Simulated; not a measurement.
Input (B3LYP-D3(BJ)/def2-TZVP):

Input:
```yaml
crystal:
  periodic: [false, false, false]
  atoms:
    - {symbol: C, position_ang: [0.00974754, 1.16975645, 0.03234859]}
    - {symbol: O, position_ang: [0.01092446, 0.00409068, 0.81386919]}
    - {symbol: C, position_ang: [-0.00622740, -1.16904505, 0.04368765]}
    - {symbol: H, position_ang: [0.01809291, 2.01035501, 0.72290372]}
    - {symbol: H, position_ang: [0.89646958, 1.21817549, -0.61287468]}
    - {symbol: H, position_ang: [-0.88609233, 1.22534500, -0.59964671]}
    - {symbol: H, position_ang: [0.00105264, -2.00286609, 0.74233893]}
    - {symbol: H, position_ang: [-0.90760699, -1.22303728, -0.58047458]}
    - {symbol: H, position_ang: [0.87476380, -1.23122738, -0.60812790]}
basis:
  gaussian:
    orbitals: def2-TZVP
hamiltonian:
  xc: b3lyp
  dispersion: d3bj
relax: {f_tol: 0.002, max_steps: 150}
```

Output:

```
WARN dft: RAYON_NUM_THREADS=4 ignored (pool sized by the plan → 4); use --threads N
Functional definition: B3LYP
integrals: 0.03 GiB planned
775 factors; their error is unknown
mean field: 0.41 GiB planned
mean field evaluation 1: about -4213.9015 eV, gradient 5.4e1 eV
mean field evaluation 2: about -4209.4892 eV, gradient 7.1e1 eV
mean field evaluation 4: about -4220.3035 eV, gradient 3.4e0 eV
mean field evaluation 8: about -4220.3114 eV, gradient 3.6e-2 eV
mean field -4220.31136820 eV, -155.0935821517 hartree, gradient 6.2e-5 eV, S^2 0.000000; 0 other end points of the search recorded, 0 dependent functions left out
the calculation of the forces begins
reference -4220.31160729 eV, -155.0935909381 hartree; 13, 13 occupied and 116, 116 virtual orbitals, 775 factors
relax step   1: F+E_penalty+E_count = -4220.49613756 eV  Δ(F+E_penalty+E_count) = +0.000e0 eV  max|allowed force component| = 2.111e-1 eV/Å  Δτ_max = 0.0000 Å  (24 SCF iters, accepted)
these checks for a lower state are left out or cut short: starts, cluster_reference, orbital_swaps, neighbouring_geometries, increment
integrals: 0.03 GiB planned
775 factors; their error is unknown
mean field: 0.41 GiB planned
mean field evaluation 16: about -4220.3269 eV, gradient 6.5e-4 eV
mean field -4220.31454041 eV, -155.0936987282 hartree, gradient 1.0e-5 eV, S^2 0.000000; 0 other end points of the search recorded, 0 dependent functions left out
the calculation of the forces begins
reference -4220.31477963 eV, -155.0937075192 hartree; 13, 13 occupied and 116, 116 virtual orbitals, 775 factors
relax step   2: F+E_penalty+E_count = -4220.49896573 eV  Δ(F+E_penalty+E_count) = -2.828e-3 eV  max|allowed force component| = 9.878e-2 eV/Å  Δτ_max = 0.0127 Å  (30 SCF iters, accepted)
these checks for a lower state are left out or cut short: starts, cluster_reference, orbital_swaps, neighbouring_geometries, increment
integrals: 0.03 GiB planned
775 factors; their error is unknown
mean field: 0.41 GiB planned
mean field -4220.31447385 eV, -155.0936962822 hartree, gradient 1.1e-5 eV, S^2 0.000000; 0 other end points of the search recorded, 0 dependent functions left out
the calculation of the forces begins
reference -4220.31471277 eV, -155.0937050622 hartree; 13, 13 occupied and 116, 116 virtual orbitals, 775 factors
relax step   3: F+E_penalty+E_count = -4220.49911505 eV  Δ(F+E_penalty+E_count) = -1.493e-4 eV  max|allowed force component| = 2.963e-2 eV/Å  Δτ_max = 0.0064 Å  (29 SCF iters, accepted)
these checks for a lower state are left out or cut short: starts, cluster_reference, orbital_swaps, neighbouring_geometries, increment
integrals: 0.03 GiB planned
775 factors; their error is unknown
mean field: 0.41 GiB planned
mean field evaluation 32: about -4220.3148 eV, gradient 1.7e-4 eV
mean field -4220.31478718 eV, -155.0937077969 hartree, gradient 1.1e-5 eV, S^2 0.000000; 0 other end points of the search recorded, 0 dependent functions left out
the calculation of the forces begins
reference -4220.31502626 eV, -155.0937165829 hartree; 13, 13 occupied and 116, 116 virtual orbitals, 775 factors
relax step   4: F+E_penalty+E_count = -4220.49924331 eV  Δ(F+E_penalty+E_count) = -1.283e-4 eV  max|allowed force component| = 5.539e-3 eV/Å  Δτ_max = 0.0044 Å  (30 SCF iters, accepted)
these checks for a lower state are left out or cut short: starts, cluster_reference, orbital_swaps, neighbouring_geometries, increment
integrals: 0.03 GiB planned
775 factors; their error is unknown
mean field: 0.41 GiB planned
mean field -4220.31479596 eV, -155.0937081195 hartree, gradient 1.1e-5 eV, S^2 0.000000; 0 other end points of the search recorded, 0 dependent functions left out
the calculation of the forces begins
reference -4220.31503504 eV, -155.0937169054 hartree; 13, 13 occupied and 116, 116 virtual orbitals, 775 factors
relax step   5: F+E_penalty+E_count = -4220.49924520 eV  Δ(F+E_penalty+E_count) = -1.892e-6 eV  max|allowed force component| = 9.507e-4 eV/Å  Δτ_max = 0.0007 Å  (30 SCF iters, accepted)
integrals: 0.03 GiB planned
775 factors; their error is unknown
mean field: 0.41 GiB planned
mean field -4220.31479596 eV, -155.0937081195 hartree, gradient 1.1e-5 eV, S^2 0.000000; 1 other end points of the search recorded, 0 dependent functions left out
the calculation of the forces begins
reference -4220.31503504 eV, -155.0937169054 hartree; 13, 13 occupied and 116, 116 virtual orbitals, 775 factors
Total energy: -4220.49948428 eV, -155.1004952898 hartree
Atom 0 at     0.008959     1.172196     0.035279 Å, force    -0.000237     0.000824    -0.000951 eV/Å
Atom 1 at     0.010810     0.004143     0.823985 Å, force    -0.000029    -0.000035     0.000528 eV/Å
Atom 2 at    -0.005421    -1.171413     0.046669 Å, force     0.000240    -0.000767    -0.000896 eV/Å
Atom 3 at     0.020991     2.024394     0.713172 Å, force     0.000206    -0.000454     0.000113 eV/Å
Atom 4 at     0.892902     1.219217    -0.614952 Å, force    -0.000240    -0.000196     0.000170 eV/Å
Atom 5 at    -0.888088     1.229278    -0.595922 Å, force     0.000097    -0.000110     0.000394 eV/Å
Atom 6 at    -0.001822    -2.017075     0.732793 Å, force    -0.000182     0.000445     0.000109 eV/Å
Atom 7 at    -0.904082    -1.224500    -0.582580 Å, force     0.000230     0.000170     0.000154 eV/Å
Atom 8 at     0.876876    -1.234694    -0.604419 Å, force    -0.000086     0.000122     0.000380 eV/Å
Dipole moment:    -0.003009    -0.001248    -0.260329 e Å
```
